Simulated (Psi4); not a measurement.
**A workflow on C3H8 (propane)**

We compute a series of 10 runs (PBE-D4/def2-SVP, PBE0-D4/def2-TZVP, PBE-D4/def2-TZVPP, r2SCAN-D4/def2-TZVPP, B3LYP-D4/def2-TZVPP, PBE0-D4/def2-TZVPP, wB97M-V/def2-TZVPP, CCSD(T)/def2-TZVPP, and more) of C3H8 (propane). 

The results are computed with Psi4 1.11.

## 1. The structure to begin with

C3H8 has 11 atoms, charge 0, and is taken as a singlet. As SMILES, `CCC`. Geometry: relaxed at GFN2-xTB, rattled. The run starts from this shape.

Bond lengths: C1–C2 1.523 Å, C2–C3 1.567 Å, C1–H4 1.096 Å, C1–H5 1.031 Å, C1–H6 1.102 Å, C2–H7 1.071 Å, C2–H8 1.136 Å, C3–H9 1.026 Å, C3–H10 1.115 Å, C3–H11 1.116 Å. Some angles: C1–C2–C3 107.7°, C1–C2–H7 109.2°, C1–C2–H8 109.8°, C3–C2–H7 107.1°, C3–C2–H8 110.4°, C2–C1–H4 110.6°, C2–C1–H5 115.3°, C2–C1–H6 107.2°, C2–C3–H9 112.3°, C2–C3–H10 109.6°.

## 2. A structure relaxation at PBE-D4/def2-SVP (density fitting) (run 1)

The input, calc.in:

```
memory 4.4 GB

molecule m {
  0 1
  C     -0.743314     0.721081    -0.665316
  C     -0.120819     0.224663     0.632459
  C      0.956426    -0.851695     0.263604
  H     -1.289896    -0.087830    -1.164160
  H     -0.105860     1.236150    -1.291359
  H     -1.572946     1.393115    -0.393331
  H      0.393877     1.034048     1.108435
  H     -0.923229    -0.229972     1.295430
  H      1.403463    -1.256960     1.093888
  H      1.671369    -0.426043    -0.479061
  H      0.460275    -1.693112    -0.276011
  symmetry c1
}

set basis def2-SVP
set scf_type df
set geom_maxiter 60
set max_force_g_convergence 0.0005

e_tot, wfn = opt('pbe-d4', return_wfn=True)
print_variables()
```

Run with:

```
psi4 -i calc.in -o calc.out -n 2
```

calc.out:

```text
Psi4 1.11 release

gradient() will perform analytic gradient computation.

   => Loading Basis Set <=

    Name: DEF2-SVP
    Role: ORBITAL
    Keyword: BASIS

   => PBE-D4(BJ,EEQ)ATM: Empirical Dispersion <=

        a1 =       0.385750
        a2 =       4.806885
       alp =      16.000000
        s6 =       1.000000
        s8 =       0.959481
        s9 =       1.000000
        ga =       3.000000
        gc =       2.000000
        wf =       6.000000

         ---------------------------------------------------------
                                   SCF
                              RKS Reference
                        2 Threads,   4196 MiB Core
         ---------------------------------------------------------

  ==> Geometry <==

    Molecular point group: c1
    Full point group: C1

    Geometry (in Angstrom), charge = 0, multiplicity = 1:

       Center              X                  Y                   Z               Mass
    ------------   -----------------  -----------------  -----------------  -----------------
         C           -0.769296555142     0.696167705816    -0.725729235001    12.000000000000
         C           -0.146801555142     0.199749705816     0.572045764999    12.000000000000
         C            0.930443444858    -0.876608294184     0.203190764999    12.000000000000
[... 7 lines of this table left out ...]
         H            0.434292444858    -1.718025294184    -0.336424235001     1.007825032230

  Running in c1 symmetry.

  Rotational constants: A =      0.92711  B =      0.29115  C =      0.25407 [cm^-1]
  Rotational constants: A =  27794.11533  B =   8728.54889  C =   7616.95458 [MHz]
  Nuclear repulsion =   82.730426134144977

  Charge       = 0
  Multiplicity = 1
  Electrons    = 26
  Nalpha       = 13
  Nbeta        = 13

  ==> Algorithm <==

  SCF Algorithm Type is DF.
  DIIS enabled.
  MOM disabled.
  Fractional occupation disabled.
  Guess Type is SAD.
  Energy threshold   = 1.00e-08
  Density threshold  = 1.00e-08
  Integral threshold = 1.00e-12

  ==> Primary Basis <==

  Basis Set: DEF2-SVP
    Blend: DEF2-SVP
    Number of shells: 42
    Number of basis functions: 82
    Number of Cartesian functions: 85
    Spherical Harmonics?: true
    Max angular momentum: 2

  ==> DFT Potential <==

   => LibXC <=

    Version 7.1.2

   => Composite Functional: PBE-D4BJEEQATM <=

    PBE GGA Exchange-Correlation Functional

    Deriv               =              1
    GGA                 =           TRUE
    Meta                =          FALSE

    Exchange Hybrid     =          FALSE
    MP2 Hybrid          =          FALSE

   => Exchange Functionals <=

    1.0000     XC_GGA_X_PBE

   => Correlation Functionals <=

    1.0000     XC_GGA_C_PBE

   => LibXC Density Thresholds  <==

    XC_GGA_C_PBE:  1.00E-12
    XC_GGA_X_PBE:  1.00E-15

   => Molecular Quadrature <=

    Radial Scheme          =       TREUTLER
    Pruning Scheme         =           NONE
    Nuclear Scheme         =       TREUTLER

    Blocking Scheme        =         OCTREE
    BS radius alpha        =              1
    Pruning alpha          =              1
    Radial Points          =             75
    Spherical Points       =            302
    Total Points           =         235743
    Total Blocks           =           1802
    Max Points             =            256
    Max Functions          =             82
    Weights Tolerance      =       1.00E-15

   => Loading Basis Set <=

    Name: (DEF2-SVP AUX)
    Role: JKFIT
    Keyword: DF_BASIS_SCF

  ==> Integral Setup <==

  DFHelper Memory: AOs need 0.021 GiB; user supplied 2.567 GiB.
  SCF_SUBTYPE=INCORE selected. In-core MEM_DF algorithm will be used.
  Using in-core AOs.

  ==> MemDFJK: Density-Fitted J/K Matrices <==

    J tasked:                   Yes
    K tasked:                    No
    wK tasked:                   No
    Memory [MiB]:              2628
    Algorithm:                 Core
    Schwarz Cutoff:           1E-12
    Mask sparsity (%):       0.0297
    Fitting Condition:        1E-10

   => Auxiliary Basis Set <=

  Basis Set: (DEF2-SVP AUX)
    Blend: DEF2-UNIVERSAL-JKFIT
    Number of shells: 123
    Number of basis functions: 369
    Number of Cartesian functions: 427
    Spherical Harmonics?: true
    Max angular momentum: 4

  Cached 100.0% of DFT collocation blocks in 0.507 [GiB].

  Minimum eigenvalue in the overlap matrix is 2.9088781367E-03.
  Reciprocal condition number of the overlap matrix is 4.5338208841E-04.
    Using symmetric orthogonalization.

  ==> Pre-Iterations <==

  SCF Guess: Superposition of Atomic Densities via on-the-fly atomic UHF (no occupation information).

   -------------------------
    Irrep   Nso     Nmo
   -------------------------
     A         82      82
   -------------------------
    Total      82      82
   -------------------------

  ==> Iterations <==

                           Total Energy        Delta E     RMS |[F,P]|

[... 1 line left out ...]
   @DF-RKS iter   1:  -118.33329462905323   -1.72839e-02   1.17725e-02 ADIIS/DIIS
[... 2 lines left out ...]
   @DF-RKS iter   4:  -118.85756038838733   -1.12162e-03   7.33270e-04 ADIIS/DIIS
[... 2 lines left out ...]
   @DF-RKS iter   7:  -118.85936210944485   -2.62011e-06   7.92473e-06 DIIS
[... 2 lines left out ...]
   @DF-RKS iter  10:  -118.85936233654000   -3.08603e-10   3.42919e-08 DIIS
[... 2 lines left out ...]
  Energy and wave function converged.
[... 35 lines left out ...]
    Nuclear Repulsion Energy =             82.7304261341449774
[... 2 lines left out ...]
    DFT Exchange-Correlation Energy =     -19.0670159975886051
[... 2 lines left out ...]
    Total Energy =                       -118.8593623365450469
[... 16 lines left out ...]
 Dipole Z            :          0.5643015           -0.5526147            0.0116868
[... 123 lines left out ...]
	Measures of convergence in internal coordinates in au.
[... 87 lines left out ...]
    Weights Tolerance      =       1.00E-15
[... 59 lines left out ...]
   @DF-RKS iter   1:  -118.87357616046187   -3.22846e-02   3.44129e-04 ADIIS/DIIS
[... 2 lines left out ...]
   @DF-RKS iter   4:  -118.87406885402039   -1.78272e-05   1.11870e-05 DIIS
[... 2 lines left out ...]
   @DF-RKS iter   7:  -118.87406934851121   -3.12551e-09   1.14623e-07 DIIS
[... 2 lines left out ...]
  Energy and wave function converged.
[... 16 lines left out ...]
    Nuclear Repulsion Energy =             81.7331486714539324
[... 2 lines left out ...]
    DFT Exchange-Correlation Energy =     -19.0055445348913850
[... 2 lines left out ...]
    Total Energy =                       -118.8740693485627702
[... 16 lines left out ...]
 Dipole Z            :          0.4926094           -0.4780366            0.0145727
[... 92 lines left out ...]
	Measures of convergence in internal coordinates in au.
[... 76 lines left out ...]
    Weights Tolerance      =       1.00E-15
[... 39 lines left out ...]
   @DF-RKS iter   1:  -118.87547526372134    4.86937e-03   1.15784e-04 ADIIS/DIIS
[... 2 lines left out ...]
   @DF-RKS iter   4:  -118.87552566881747   -6.64454e-07   2.40832e-06 DIIS
[... 2 lines left out ...]
   @DF-RKS iter   7:  -118.87552569271871   -2.05830e-10   2.67573e-08 DIIS
[... 8 lines left out ...]
    Final Occupation by Irrep:
[... 10 lines left out ...]
    One-Electron Energy =                -320.2573588366108197
[... 2 lines left out ...]
    Empirical Dispersion Energy =          -0.0051793906967144
[... 16 lines left out ...]
 Dipole X            :         -0.0763323            0.0688344           -0.0074979
[... 44 lines left out ...]
    Weights Tolerance      =       1.00E-15
[... 54 lines left out ...]
	   Step    Total Energy     Delta E     Max Force     RMS Force      Max Disp      RMS Disp
[... 91 lines left out ...]
                           Total Energy        Delta E     RMS |[F,P]|
[... 3 lines left out ...]
   @DF-RKS iter   2:  -118.87562334314529    2.97197e-06   4.12323e-05 DIIS
[... 2 lines left out ...]
   @DF-RKS iter   5:  -118.87562953005244   -1.07204e-09   2.94599e-07 DIIS
[... 2 lines left out ...]
  Energy and wave function converged.
[... 35 lines left out ...]
    Nuclear Repulsion Energy =             81.8549189725179787
[... 2 lines left out ...]
    DFT Exchange-Correlation Energy =     -19.0059669187492197
[... 2 lines left out ...]
    Total Energy =                       -118.8756295303427493
[... 16 lines left out ...]
 Dipole Z            :          0.4384697           -0.4173030            0.0211667
[... 25 lines left out ...]
  Nuclear repulsion =   81.854918972517979

   => Molecular Quadrature <=

    Radial Scheme          =       TREUTLER
    Pruning Scheme         =           NONE
    Nuclear Scheme         =       TREUTLER

    Blocking Scheme        =         OCTREE
    BS radius alpha        =              1
    Pruning alpha          =              1
    Radial Points          =             75
    Spherical Points       =            302
    Total Points           =         235933
    Total Blocks           =           1796
    Max Points             =            256
    Max Functions          =             82
    Weights Tolerance      =       1.00E-15

  -Total Gradient:
     Atom            X                  Y                   Z
    ------   -----------------  -----------------  -----------------
       1        0.000087862017     0.000503332369    -0.000626306273
       2       -0.000182027720    -0.000160237957     0.000742574520
       3        0.000320597572    -0.000212819612    -0.000248800298
[... 7 lines of this table left out ...]
      11       -0.000061338712     0.000133319347     0.000017182713

	total time  =          1 seconds =       0.02 minutes

    			-----------------------------------------

    			 OPTKING 3.0: for geometry optimizations

    			        with contributions from

    			-----------------------------------------

	                            ===> Fragment 1 <==

	 Z (Atomic Numbers)          Masses                          Geom
	       6.000000            12.000000         -1.57423392  1.36890160 -1.31726680
	       6.000000            12.000000         -0.21973580  0.32155533  1.01525734
	       6.000000            12.000000          1.77888094 -1.66800901  0.37265702
[... 7 lines of this table left out ...]
	       1.000000             1.007825          0.92685483 -3.30869435 -0.62035879

	 - Coordinate -           - BOHR/RAD -       - ANG/DEG -
	 R(1,2)           =         2.893487           1.531167
	 R(1,4)           =         2.099042           1.110765
	 R(1,5)           =         2.098408           1.110430
[... 42 lines of this table left out ...]
	 D(8,2,3,11)      =         1.092571          62.599680

	        --- Internal Coordinate Step in ANG or DEG, aJ/ANG or AJ/DEG ---
	-------------------------------------------------------------------------------
	           Coordinate      Previous         Force          Change          New
	           ----------      --------        ------          ------        ------
	               R(1,2)       1.53117       -0.00379       -0.00087       1.53030
	               R(1,4)       1.11077       -0.00044       -0.00010       1.11067
	               R(1,5)       1.11043        0.00065        0.00016       1.11059
[... 42 lines of this table left out ...]
	          D(8,2,3,11)      62.59968        0.00000        0.13887      62.73855
	-------------------------------------------------------------------------------

	                                 ==> Convergence Check <==

	Measures of convergence in internal coordinates in au.

	Criteria marked as inactive (o), active & met (*), and active & unmet ( ).

	----------------------------------------------------------------------------------------------
	   Step    Total Energy     Delta E     Max Force     RMS Force      Max Disp      RMS Disp
	----------------------------------------------------------------------------------------------
	  Convergence Criteria              o    5.00e-04 *             o             o             o
	----------------------------------------------------------------------------------------------
	     4    -118.87562953   -1.04e-04 o    4.60e-04 *    1.02e-04 o    8.08e-03 o    3.04e-03 o  ~
	----------------------------------------------------------------------------------------------

Next Geometry in Ang
	Fragment 1 (Ang)

	    C  -0.8336549439   0.7240779593  -0.6967418128
	    C  -0.1151571603   0.1710718359   0.5360464273
	    C   0.9407114802  -0.8833224623   0.1973047002
[... 7 lines of this table left out ...]
	    H   0.4897092496  -1.7518280830  -0.3278237929

    Final optimized geometry and variables:
    Molecular point group: c1
    Full point group: C1

    Geometry (in Angstrom), charge = 0, multiplicity = 1:

    C           -0.833048713722     0.724391528115    -0.697067571655
    C           -0.116279177759     0.170159755032     0.537251047425
    C            0.941343256424    -0.882672357899     0.197201600551
[... 7 lines of this table left out ...]
    H            0.490470454306    -1.750885645441    -0.328279732011

  Variable Map:
  ----------------------------------------------------------------------------
  "CURRENT ENERGY"                                 =>    -118.875629530343
  "CURRENT REFERENCE ENERGY"                       =>    -118.875629530343
  "DD SOLVATION ENERGY"                            =>       0.000000000000
  "DFT FUNCTIONAL TOTAL ENERGY"                    =>    -118.870453783877
  "DFT TOTAL ENERGY"                               =>    -118.875629530343
  "DFT VV10 ENERGY"                                =>       0.000000000000
  "DFT XC ENERGY"                                  =>     -19.005966918749
  "DISPERSION CORRECTION ENERGY"                   =>      -0.005175746466
  "GRID ELECTRONS ALPHA"                           =>      13.000017802600
  "GRID ELECTRONS BETA"                            =>      13.000017802600
  "GRID ELECTRONS TOTAL"                           =>      26.000035605199
  "NUCLEAR REPULSION ENERGY"                       =>      81.854918972518
  "ONE-ELECTRON ENERGY"                            =>    -320.252985208668
  "OPTIMIZATION ITERATIONS"                        =>       4.000000000000
  "PBE-D4(BJ,EEQ)ATM DISPERSION CORRECTION ENERGY" =>      -0.005175746466
  "PCM POLARIZATION ENERGY"                        =>       0.000000000000
  "PE ENERGY"                                      =>       0.000000000000
  "SCF ITERATION ENERGY"                           =>    -118.875629530343
  "SCF ITERATIONS"                                 =>       7.000000000000
  "SCF TOTAL ENERGY"                               =>    -118.875629530343
  "TWO-ELECTRON ENERGY"                            =>     138.533579371022
  "XC GRID RADIAL POINTS"                          =>      75.000000000000
  "XC GRID SPHERICAL POINTS"                       =>     302.000000000000
  "XC GRID TOTAL POINTS"                           =>  235933.000000000000

  Array Variable Map:
  ----------------------------------------------------------------------------
  "-D GRADIENT"                                    =>      -0.000133542098 ... 0.000012038340 11 by 3
  "CURRENT DIPOLE"                                 =>      -0.004733649937 ... 0.021166658257 1 by 3
  "CURRENT GRADIENT"                               =>       0.000087862017 ... 0.000017182713 11 by 3
  "DFT TOTAL GRADIENT"                             =>       0.000087862017 ... 0.000017182713 11 by 3
  "DISPERSION CORRECTION GRADIENT"                 =>      -0.000133542098 ... 0.000012038340 11 by 3
  "PBE-D4(BJ,EEQ)ATM DISPERSION CORRECTION GRADIENT" =>      -0.000133542098 ... 0.000012038340 11 by 3
  "SCF DIPOLE"                                     =>      -0.004733649937 ... 0.021166658257 1 by 3
  "SCF TOTAL ENERGIES"                             =>    -118.877247807744 ... -118.875629530343 1 by 8
  "SCF TOTAL GRADIENT"                             =>       0.000087862017 ... 0.000017182713 11 by 3

    Psi4 run time: 0:00:27.03

[set-up sections that repeat, and orbital energies of the middle runs, are left out above]
```

The script printed:

```text
Optimizer: Optimization complete!
```

Wall time 29 s (2 threads of Intel Xeon Platinum 8259CL at 2.50GHz (Skylake/Cascade Lake), shared host); peak memory 0.83 GiB.

Steps, from the record of the run:

```
step  energy from the first frame kept (eV)  largest force (eV/Å)
   0                                 0.0000                3.9240
   1                                -0.4002                0.9239
   2                                -0.4398                0.2380
   3                                -0.4427                0.0416
```

After the run. Bond lengths: C1–C2 1.531 Å, C2–C3 1.531 Å, C1–H4 1.111 Å, C1–H5 1.110 Å, C1–H6 1.109 Å, C2–H7 1.112 Å, C2–H8 1.112 Å, C3–H9 1.109 Å, C3–H10 1.111 Å, C3–H11 1.111 Å. Some angles: C1–C2–C3 113.2°, C1–C2–H7 109.4°, C1–C2–H8 109.5°, C3–C2–H7 109.4°, C3–C2–H8 109.5°, C2–C1–H4 111.2°, C2–C1–H5 111.3°, C2–C1–H6 111.9°, C2–C3–H9 111.9°, C2–C3–H10 111.2°.

[end of part 1 of 3]
